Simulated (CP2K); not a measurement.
**GFN1-xTB run of C3H6F2O (SMILES CC(O)(F)CF)**

Aim: the energy change on altering one bond length of C3H6F2O at GFN1-xTB, from 2 runs. 

The calculation is run with CP2K 2026.2.

1 further run of the same task is left out (set aside as unsound or not needed).

### 1 Starting point

C3H6F2O: 12 atoms, total charge 0, spin state singlet. SMILES: `CC(O)(F)CF`. Geometry: relaxed at PBE0-D4/def2-TZVP. This is one conformer, not always the lowest.

Bond lengths: C1–C2 1.509 Å, C2–O3 1.379 Å, C2–F4 1.391 Å, C2–C5 1.517 Å, C5–F6 1.374 Å, C1–H7 1.091 Å, C1–H8 1.089 Å, C1–H9 1.093 Å, O3–H10 0.962 Å, C5–H11 1.093 Å, C5–H12 1.092 Å. Some angles: C1–C2–O3 113.7°, C1–C2–F4 107.1°, C1–C2–C5 114.1°, O3–C2–F4 108.9°, O3–C2–C5 105.2°, F4–C2–C5 107.5°, C2–C5–F6 110.3°, C2–C1–H7 110.1°, C2–C1–H8 110.2°, C2–C1–H9 109.5°.

### 2 A single-point energy at GFN1-xTB

molecule.xyz reads:

```xyz
12

C     -1.223800     0.373000    -0.223300
C      0.207400    -0.083700    -0.361800
O      0.334600    -1.405900    -0.733200
F      0.800100     0.716200    -1.333100
C      1.027700     0.053800     0.906400
F      0.955400     1.339700     1.384400
H     -1.744200    -0.240700     0.513000
H     -1.257700     1.415500     0.090400
H     -1.730200     0.284000    -1.187500
H     -0.263600    -1.583100    -1.465600
H      0.642600    -0.628800     1.667700
H      2.069600    -0.185100     0.681700
```

mol.inp reads:

```
&FORCE_EVAL
  METHOD QUICKSTEP
  &DFT
    CHARGE 0
    MULTIPLICITY 1
    &QS
      METHOD XTB
      EPS_DEFAULT 1.0E-10
      &XTB
        GFN_TYPE TBLITE
        &TBLITE
          METHOD GFN1
        &END
        CHECK_ATOMIC_CHARGES F
      &END
    &END
    &POISSON
      PERIODIC NONE
      POISSON_SOLVER ANALYTIC
    &END
    &SCF
      SCF_GUESS ATOMIC
      EPS_SCF 1.0E-07
      MAX_SCF 150
      ADDED_MOS 4
      &DIAGONALIZATION
        ALGORITHM STANDARD
      &END
      &MIXING
        METHOD DIRECT_P_MIXING
        ALPHA 0.4
      &END
      &SMEAR ON
        METHOD FERMI_DIRAC
        ELECTRONIC_TEMPERATURE [K] 300
      &END
    &END
    &PRINT
      &MOMENTS
        PERIODIC F
        REFERENCE COM
        MAX_MOMENT 1
      &END
      &MO ON
        ENERGIES T
        OCCUPATION_NUMBERS T
        NDIGITS 6
        &EACH
          QS_SCF 0
        &END
        ADD_LAST NUMERIC
      &END
      &HIRSHFELD OFF
      &END
    &END
  &END
  &SUBSYS
    &CELL
      ABC [angstrom] 19.8 19 19.1
      PERIODIC NONE
    &END
    &TOPOLOGY
      COORD_FILE_NAME molecule.xyz
      COORD_FILE_FORMAT XYZ
      &CENTER_COORDINATES
      &END
    &END
  &END
&END

&GLOBAL
  PROJECT_NAME mol
  RUN_TYPE ENERGY
  PRINT_LEVEL MEDIUM
&END
```

Started as:

```
$ OMP_NUM_THREADS=1 cp2k.psmp -i mol.inp -o mol.out
```

Standard output:

```text
CP2K| version string:                                       CP2K version 2026.2
[...]
 GLOBAL| Method name                                                        CP2K
[...]
 GLOBAL| Run type                                                         ENERGY
[...]
                             - Atoms:                                         12
[...]
                             - Spherical basis functions:                     36
[...]
 Number of electrons:                                                         38
[...]
  *** SCF run converged in    13 steps ***
[...]
  Fermi energy:                                                -0.18179382958678
[...]
 TB_DIPOLE| Moment [Debye]         -2.17447911      -1.92299078       0.09019716
 TB_DIPOLE| Derivative [a.u.]       0.00000000       0.00000000       0.00000000
[...]
 ENERGY| Total FORCE_EVAL ( QS ) energy [hartree]            -24.581538323035964
[...]
```

It took 1.6 s on 1 thread of AMD EPYC 7R43 (Zen 3), shared host; peak memory 0.19 GiB.

### 3 The distorted shape, same level

molecule.xyz reads:

```xyz
12

C     -1.848959     0.516344    -0.088476
C     -0.417759     0.059644    -0.226976
O     -0.290559    -1.262556    -0.598376
F      0.174941     0.859544    -1.198276
C      0.402541     0.197144     1.041224
F      0.330241     1.483044     1.519224
H     -2.369359    -0.097356     0.647824
H     -1.882859     1.558844     0.225224
H     -2.355359     0.427344    -1.052676
H     -0.888759    -1.439756    -1.330776
H      0.017441    -0.485456     1.802524
H      2.069600    -0.185100     0.681700
```

run.inp reads:

```
&GLOBAL
 PROJECT_NAME run
 RUN_TYPE ENERGY
 PRINT_LEVEL MEDIUM
&END GLOBAL
&FORCE_EVAL
 METHOD Quickstep
 &DFT
  &QS
   METHOD XTB
   EPS_DEFAULT 1.0E-10
   &XTB
    GFN_TYPE TBLITE
    &TBLITE
     METHOD GFN1
    &END TBLITE
    CHECK_ATOMIC_CHARGES F
   &END XTB
  &END QS
  &POISSON
   PERIODIC NONE
   POISSON_SOLVER ANALYTIC
  &END POISSON
  &SCF
   SCF_GUESS ATOMIC
   EPS_SCF 1.0E-07
   MAX_SCF 150
   ADDED_MOS 4
   &DIAGONALIZATION
    ALGORITHM STANDARD
   &END DIAGONALIZATION
   &MIXING
    METHOD DIRECT_P_MIXING
    ALPHA 0.4
   &END MIXING
   &SMEAR ON
    METHOD FERMI_DIRAC
    ELECTRONIC_TEMPERATURE [K] 300
   &END SMEAR
  &END SCF
  &PRINT
   &MOMENTS
    PERIODIC F
    REFERENCE COM
    MAX_MOMENT 1
   &END MOMENTS
   &MO ON
    ENERGIES T
    OCCUPATION_NUMBERS T
    NDIGITS 6
    &EACH
     QS_SCF 0
    &END EACH
    ADD_LAST NUMERIC
   &END MO
   &HIRSHFELD OFF
   &END HIRSHFELD
  &END PRINT
 &END DFT
 &SUBSYS
  &CELL
   ABC 20.4 19 19.1
   PERIODIC NONE
  &END CELL
  &TOPOLOGY
   COORD_FILE_NAME molecule.xyz
   COORD_FILE_FORMAT XYZ
   &CENTER_COORDINATES
   &END CENTER_COORDINATES
  &END TOPOLOGY
 &END SUBSYS
&END FORCE_EVAL
```

Started as:

```
$ OMP_NUM_THREADS=1 cp2k.psmp -i run.inp -o run.out
```

Standard output:

```text
CP2K| version string:                                       CP2K version 2026.2
[...]
 GLOBAL| Method name                                                        CP2K
[...]
 GLOBAL| Run type                                                         ENERGY
[...]
                             - Atoms:                                         12
[...]
                             - Spherical basis functions:                     36
[...]
 Number of electrons:                                                         38
[...]
  *** SCF run converged in    13 steps ***
[...]
  Fermi energy:                                                -0.31126386585000
[...]
 TB_DIPOLE| Moment [Debye]         -2.37169682      -1.75690064       0.08919591
 TB_DIPOLE| Derivative [a.u.]       0.00000000       0.00000000       0.00000000
[...]
 ENERGY| Total FORCE_EVAL ( QS ) energy [hartree]            -24.490112125625576
[...]
```

Wall time 1.7 s (1 thread of AMD EPYC 7R43 (Zen 3), shared host); peak memory 0.19 GiB.

### 4 What came out

At GFN1-xTB:

```
                                                          quantity         value
                                         first shape: total energy  -24.58154 Eh
            first shape: dipole moment (from atomic charges alone)        2.90 D
                                          first shape: HOMO energy     -13.02 eV
                                          first shape: LUMO energy      -4.07 eV
                                        first shape: HOMO–LUMO gap       8.95 eV
                                     distorted shape: total energy  -24.49011 Eh
        distorted shape: dipole moment (from atomic charges alone)        2.95 D
                                      distorted shape: HOMO energy     -12.65 eV
                                      distorted shape: LUMO energy      -7.59 eV
                                    distorted shape: HOMO–LUMO gap       5.05 eV
energy change with the C5–H12 bond stretched from 1.092 to 1.748 Å      2.488 eV
```

**Reading.** One bond (distorted shape) is far stretched, which a spin-restricted single reference describes badly. With the C5–H12 bond stretched from 1.092 to 1.748 Å the energy rises by 2.49 eV (57 kcal/mol). The first shape isn't relaxed at this level, so the change isn't measured from a minimum. A restricted reference can't describe the breaking bond well at this length. The dipole (first shape) comes from point charges on the atoms alone, without atomic dipoles, so it is partial. The dipole (distorted shape) comes from point charges on the atoms alone, without atomic dipoles, so it is partial.
